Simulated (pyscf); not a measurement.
Cl–GeH₂• + H₂ → GeH₃• + HCl (four-centre exchange; doublet surface; Cl–Ge, H–H broken, Ge–H, Cl–H formed). Structures and frequencies: ωB97X-D3(BJ)/def2-SVP in PySCF. Energies in eV from the separated reactants.

```json
[
 {"level": "PBE/def2-TZVP", "barrier": "1.63", "reaction energy": "+0.63"},
 {"level": "B3LYP-D3(BJ)/def2-TZVP", "barrier": "1.88", "reaction energy": "+0.66"},
 {"level": "PBE0-D3(BJ)/def2-TZVP", "barrier": "…", "reaction energy": "+0.60"},
 {"level": "M06-2X/def2-TZVP", "barrier": "2.10", "reaction energy": "+0.76"},
 {"level": "ωB97M-D3(BJ)/def2-TZVP", "barrier": "2.01", "reaction energy": "+0.58"},
 {"level": "HF/def2-TZVP", "barrier": "…", "reaction energy": "…"}
]
```

Question: Fill in the missing entries.

Answer: 
- PBE0-D3(BJ)/def2-TZVP, barrier: 1.81
- HF/def2-TZVP, barrier: 2.72
- HF/def2-TZVP, reaction energy: +0.50

The functionals in the table span 0.46 eV in this barrier, from PBE to M06-2X. The same reactants have a lower exit, to Cl–GeH₃ + H• (barrier +1.04 eV at ωB97M-D3(BJ)/def2-TZVP, against +2.01 eV here). One saddle was located; it need not be the lowest between these sides. Elements up to Kr have no core potential and no relativistic terms here.
